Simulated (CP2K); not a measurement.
# [NH4]+ (ammonium): BLYP-D4/jorge-DZP (electric field (0, 0, 0.01) a.u., lebedev grid 110, ngrids 4, radial grid 100)

What is the energy change on altering one bond length of [NH4]+ (ammonium) at BLYP-D4/jorge-DZP (electric field (0, 0, 0.01) a.u., lebedev grid 110, ngrids 4, radial grid 100)? 

Program for the calculation: CP2K 2026.2.

1 further run of the same task is left out (set aside as unsound or not needed). Runs told in other sessions of the task aren't counted.

## Step 1: The structure to begin with

[NH4]+ has 5 atoms, charge +1, and is taken as a singlet. As SMILES, `[NH4+]`. The coordinates come from a PBE0-D4/def2-TZVP relaxation.

Bond lengths: N1–H2 1.023 Å, N1–H3 1.023 Å, N1–H4 1.024 Å, N1–H5 1.023 Å. Angles: H2–N1–H3 109.5°, H2–N1–H4 109.5°, H2–N1–H5 109.5°, H3–N1–H4 109.5°, H3–N1–H5 109.5°, H4–N1–H5 109.4°.

## Step 2: Energy and one-electron properties at BLYP-D4/jorge-DZP (electric field (0, 0, 0.01) a.u., lebedev grid 110, ngrids 4, radial grid 100)

The input, molecule.pdb:

```
HETATM    1 N    MOL A   1       0.000   0.000   0.000  1.00  0.00           N
HETATM    2 H    MOL A   1       0.453  -0.448   0.801  1.00  0.00           H
HETATM    3 H    MOL A   1      -0.972   0.216   0.235  1.00  0.00           H
HETATM    4 H    MOL A   1       0.024  -0.633  -0.804  1.00  0.00           H
HETATM    5 H    MOL A   1       0.495   0.865  -0.233  1.00  0.00           H
END
```

The input, qs.inp:

```
&GLOBAL
 PROJECT qs
 RUN_TYPE ENERGY_FORCE
 PRINT_LEVEL MEDIUM
&END GLOBAL

&FORCE_EVAL
 METHOD QUICKSTEP
 &DFT
  BASIS_SET_FILE_NAME ./jorge_dzp.basis
  POTENTIAL_FILE_NAME POTENTIAL
  CHARGE 1
  MULTIPLICITY 1
  &QS
   METHOD GAPW
   EPS_DEFAULT 1.0E-10
  &END QS
  &MGRID
   CUTOFF 320
   REL_CUTOFF 60
   NGRIDS 4
  &END MGRID
  &POISSON
   PERIODIC NONE
   POISSON_SOLVER MULTIPOLE
  &END POISSON
  &SCF
   SCF_GUESS ATOMIC
   EPS_SCF 5.0E-07
   MAX_SCF 40
   &OT ON
    MINIMIZER DIIS
    PRECONDITIONER FULL_ALL
   &END OT
   &OUTER_SCF
    EPS_SCF 5.0E-07
    MAX_SCF 6
   &END OUTER_SCF
  &END SCF
  &XC
   &XC_FUNCTIONAL
    &GGA_X_B88
    &END GGA_X_B88
    &GGA_C_LYP
    &END GGA_C_LYP
   &END XC_FUNCTIONAL
   &VDW_POTENTIAL
    POTENTIAL_TYPE PAIR_POTENTIAL
    &PAIR_POTENTIAL
     TYPE DFTD4
     REFERENCE_FUNCTIONAL BLYP
    &END PAIR_POTENTIAL
   &END VDW_POTENTIAL
  &END XC
  &EXTERNAL_POTENTIAL
   FUNCTION A*(Z-B)
   PARAMETERS A B
   VALUES -0.01 4.3
   UNITS hartree*bohr^-1 angstrom
  &END EXTERNAL_POTENTIAL
  &PRINT
   &MOMENTS
    PERIODIC F
    REFERENCE COM
    MAX_MOMENT 2
   &END MOMENTS
   &MO_CUBES
    NLUMO 3
    NHOMO -1
    WRITE_CUBE F
   &END MO_CUBES
   &LOWDIN ON
   &END LOWDIN
   &HIRSHFELD OFF
   &END HIRSHFELD
   &EEQ_CHARGES ON
   &END EEQ_CHARGES
  &END PRINT
 &END DFT
 &SUBSYS
  &CELL
   ABC [angstrom] 8.5 8.5 8.6
   PERIODIC NONE
  &END CELL
  &TOPOLOGY
   COORD_FILE_NAME molecule.pdb
   COORD_FILE_FORMAT PDB
   CONN_FILE_FORMAT OFF
   &CENTER_COORDINATES
   &END CENTER_COORDINATES
  &END TOPOLOGY
  &KIND N
   BASIS_SET jorge-DZP
   POTENTIAL ALL
   LEBEDEV_GRID 110
   RADIAL_GRID 100
  &END KIND
  &KIND H
   BASIS_SET jorge-DZP
   POTENTIAL ALL
   LEBEDEV_GRID 110
   RADIAL_GRID 100
  &END KIND
 &END SUBSYS
 &PRINT
  &FORCES ON
  &END FORCES
 &END PRINT
&END FORCE_EVAL
```

On the command line:

```sh
$ OMP_NUM_THREADS=1 cp2k.psmp -i qs.inp > qs.out 2>&1
```

What it wrote:

```text
CP2K| version string:                                       CP2K version 2026.2
[...]
 GLOBAL| Method name                                                        CP2K
[...]
 GLOBAL| Run type                                                   ENERGY_FORCE
[...]
 DFT| Spin restricted Kohn-Sham (RKS) calculation                            RKS
 DFT| Multiplicity                                                             1
[...]
 DFT| Charge                                                                   1
[...]
 FUNCTIONAL| GGA_X_B88:
[...]
 FUNCTIONAL| GGA_C_LYP:
[...]
 QS| Method:                                                                GAPW
[...]
 QS| Density cutoff [a.u.]:                                                160.0
[...]
 QS| Relative density cutoff [a.u.]:                                        30.0
[...]
                             - Atoms:                                          5
[...]
                             - Spherical basis functions:                     35
[...]
 Number of electrons:                                                         10
[...]
     1 OT DIIS     0.15E+00    0.6     0.32294095       -55.1203955438 -5.51E+01
[...]
    12 OT DIIS     0.15E+00    0.6     0.00000038       -56.8713109087 -1.17E-10
  *** SCF run converged in    12 steps ***
[...]
  Overlap energy of the core charge distribution:               0.00000054871237
  Self energy of the core charge distribution:                -53.44147257866216
  Core Hamiltonian energy:                                     -5.52748631766156
  Hartree energy:                                              18.13063317704928
  Exchange-correlation energy:                                 -3.56967751295783
  Dispersion energy:                                           -0.00094524264720
[...]
  Dipole moment [Debye]
    X= -0.4787511E-03 Y=  0.1342329E-02 Z=  0.1914493E+00  Total=      0.1914546
  Quadrupole moment [Debye*Angstrom]
[...]
 WARNING : did not converge in ot_eigensolver
 number of iterations          299  exceeded maximum
 current gradient / target gradient   1.2535952967875180E-004  /    1.0000000000000001E-005
[...]
 HOMO - LUMO gap [eV] :   13.980780
[...]
 ENERGY| Total FORCE_EVAL ( QS ) energy [hartree]            -56.871310908657946
 FORCES| Atomic forces [hartree/bohr]
 FORCES|   Atom     x               y               z               |f|
 FORCES|      1  2.23254808E-04  2.67666752E-05 -2.86461129E-03   2.87342253E-03
 FORCES|      2  7.86992414E-03 -7.71928148E-03  1.66647631E-02   1.99809244E-02
 FORCES|      3 -1.64254479E-02  3.65160857E-03  6.77546946E-03   1.81393652E-02
 FORCES|      4  3.62580986E-04 -9.82177789E-03 -9.67481110E-03   1.37913290E-02
 FORCES|      5  7.96577253E-03  1.38587086E-02 -9.00577772E-04   1.60102585E-02
 FORCES| Sum    -3.91544994E-06 -3.97552519E-06  1.00002324E-02
 FORCES| Total atomic force                                       1.00002339E-02
[...]
```

Wall time 9.9 s (1 thread of Intel Xeon 6975P-C (Granite Rapids), shared host); peak memory 0.52 GiB.

Atomic charges (e):

```csv
atom,Mulliken,Löwdin
N1,+0.011,+0.304
H2,+0.267,+0.184
H3,+0.253,+0.177
H4,+0.228,+0.164
H5,+0.242,+0.171
```

## Step 3: The distorted shape, same level

The input, molecule.pdb:

```
HETATM    1 N    MOL A   1       0.340  -0.076  -0.082  1.00  0.00           N
HETATM    2 H    MOL A   1       0.794  -0.524   0.719  1.00  0.00           H
HETATM    3 H    MOL A   1      -0.972   0.216   0.235  1.00  0.00           H
HETATM    4 H    MOL A   1       0.364  -0.709  -0.886  1.00  0.00           H
HETATM    5 H    MOL A   1       0.835   0.789  -0.315  1.00  0.00           H
END
```

The input, qs.inp:

```
&GLOBAL
    PROJECT_NAME qs
    RUN_TYPE ENERGY_FORCE
    PRINT_LEVEL MEDIUM
&END
&FORCE_EVAL
    METHOD QUICKSTEP
    &DFT
        BASIS_SET_FILE_NAME ./jorge_dzp.basis
        POTENTIAL_FILE_NAME POTENTIAL
        CHARGE 1
        MULTIPLICITY 1
        ! Quickstep
        &QS
            METHOD GAPW
            EPS_DEFAULT 1.0E-10
        &END
        &MGRID
            CUTOFF 320
            REL_CUTOFF 60
            NGRIDS 4
        &END
        ! isolated system
        &POISSON
            PERIODIC NONE
            POISSON_SOLVER MULTIPOLE
        &END
        ! SCF settings
        &SCF
            SCF_GUESS ATOMIC
            EPS_SCF 5.0E-07
            MAX_SCF 40
            &OT ON
                MINIMIZER DIIS
                PRECONDITIONER FULL_ALL
            &END
            &OUTER_SCF
                EPS_SCF 5.0E-07
                MAX_SCF 6
            &END
        &END
        ! exchange and correlation
        &XC
            &XC_FUNCTIONAL
                &GGA_X_B88
                &END
                &GGA_C_LYP
                &END
            &END
            &VDW_POTENTIAL
                POTENTIAL_TYPE PAIR_POTENTIAL
                &PAIR_POTENTIAL
                    TYPE DFTD4
                    REFERENCE_FUNCTIONAL BLYP
                &END
            &END
        &END
        &EXTERNAL_POTENTIAL
            FUNCTION A*(Z-B)
            PARAMETERS A B
            VALUES -0.01 4.3
            UNITS hartree*bohr^-1 angstrom
        &END
        ! extra output
        &PRINT
            &MOMENTS
                PERIODIC F
                REFERENCE COM
                MAX_MOMENT 2
            &END
            &MO_CUBES
                NLUMO 3
                NHOMO -1
                WRITE_CUBE F
            &END
            &LOWDIN ON
            &END
            &HIRSHFELD OFF
            &END
            &EEQ_CHARGES ON
            &END
        &END
    &END
    &SUBSYS
        &CELL
            ABC [angstrom] 8.8 8.5 8.6
            PERIODIC NONE
        &END
        &TOPOLOGY
            COORD_FILE_NAME molecule.pdb
            COORD_FILE_FORMAT PDB
            CONN_FILE_FORMAT OFF
            &CENTER_COORDINATES
            &END
        &END
        &KIND N
            BASIS_SET jorge-DZP
            POTENTIAL ALL
            LEBEDEV_GRID 110
            RADIAL_GRID 100
        &END
        &KIND H
            BASIS_SET jorge-DZP
            POTENTIAL ALL
            LEBEDEV_GRID 110
            RADIAL_GRID 100
        &END
    &END
    &PRINT
        &FORCES ON
        &END
    &END
&END
```

On the command line:

```sh
$ OMP_NUM_THREADS=1 cp2k.psmp qs.inp > qs.out
```

What it wrote:

```text
CP2K| version string:                                       CP2K version 2026.2
[...]
 GLOBAL| Method name                                                        CP2K
[...]
 GLOBAL| Run type                                                   ENERGY_FORCE
[...]
 DFT| Spin restricted Kohn-Sham (RKS) calculation                            RKS
 DFT| Multiplicity                                                             1
[...]
 DFT| Charge                                                                   1
[...]
 FUNCTIONAL| GGA_X_B88:
[...]
 FUNCTIONAL| GGA_C_LYP:
[...]
 QS| Method:                                                                GAPW
[...]
 QS| Density cutoff [a.u.]:                                                160.0
[...]
 QS| Relative density cutoff [a.u.]:                                        30.0
[...]
                             - Atoms:                                          5
[...]
                             - Spherical basis functions:                     35
[...]
 Number of electrons:                                                         10
[...]
     1 OT DIIS     0.15E+00    0.6     0.28775420       -55.7674441920 -5.58E+01
[...]
    12 OT DIIS     0.15E+00    0.6     0.00000021       -56.8294762835 -9.29E-12
  *** SCF run converged in    12 steps ***
[...]
  Overlap energy of the core charge distribution:               0.00000040819150
  Self energy of the core charge distribution:                -53.44147257866216
  Core Hamiltonian energy:                                     -5.78465336289504
  Hartree energy:                                              18.36684557966449
  Exchange-correlation energy:                                 -3.48298040873376
  Dispersion energy:                                           -0.00106480047127
[...]
  Dipole moment [Debye]
    X= -0.6328343E+00 Y=  0.1424911E+00 Z=  0.3511944E+00  Total=      0.7376453
  Quadrupole moment [Debye*Angstrom]
[...]
 HOMO - LUMO gap [eV] :    9.865462
[...]
 ENERGY| Total FORCE_EVAL ( QS ) energy [hartree]            -56.829476283501577
 FORCES| Atomic forces [hartree/bohr]
 FORCES|   Atom     x               y               z               |f|
 FORCES|      1 -9.45724917E-02  2.10564330E-02  2.00692268E-02   9.89449514E-02
 FORCES|      2  3.41452468E-03 -6.94264286E-03  1.81089779E-02   1.96924947E-02
 FORCES|      3  9.09363906E-02 -2.02645497E-02 -1.85019307E-02   9.49863177E-02
 FORCES|      4 -3.81207107E-03 -9.42135488E-03 -9.46941947E-03   1.38911381E-02
 FORCES|      5  4.03606566E-03  1.55681608E-02 -2.06501773E-04   1.60841568E-02
 FORCES| Sum     2.41820172E-06 -3.95366051E-06  1.00003528E-02
 FORCES| Total atomic force                                       1.00003538E-02
[...]
```

Wall time 9.6 s (1 thread of Intel Xeon 6975P-C (Granite Rapids), shared host); peak memory 0.52 GiB.

Atomic charges (e):

```csv
atom,Mulliken,Löwdin
N1,-0.122,+0.190
H2,+0.268,+0.171
H3,+0.381,+0.331
H4,+0.229,+0.151
H5,+0.243,+0.158
```

## Step 4: Summary of results

Level: BLYP-D4/jorge-DZP (electric field (0, 0, 0.01) a.u., lebedev grid 110, ngrids 4, radial grid 100).

| quantity | value |
| --- | --- |
| first shape: total energy | -56.87131 Eh |
| first shape: HOMO–LUMO gap | 13.98 eV |
| first shape: dispersion energy | -2.48 kJ/mol |
| first shape: largest force on an atom | 1.027 eV/Å |
| distorted shape: total energy | -56.82948 Eh |
| distorted shape: HOMO–LUMO gap | 9.87 eV |
| distorted shape: dispersion energy | -2.80 kJ/mol |
| distorted shape: largest force on an atom | 5.088 eV/Å |
| energy change with the N1–H3 bond stretched from 1.023 to 1.381 Å | 1.138 eV |

What this shows: With the N1–H3 bond stretched from 1.023 to 1.381 Å the energy rises by 1.14 eV (110 kJ/mol). The first shape isn't relaxed at this level, so the change isn't measured from a minimum. The largest force (first shape) is 1.03 eV/Å: the shape isn't a stationary point for this species at this level.
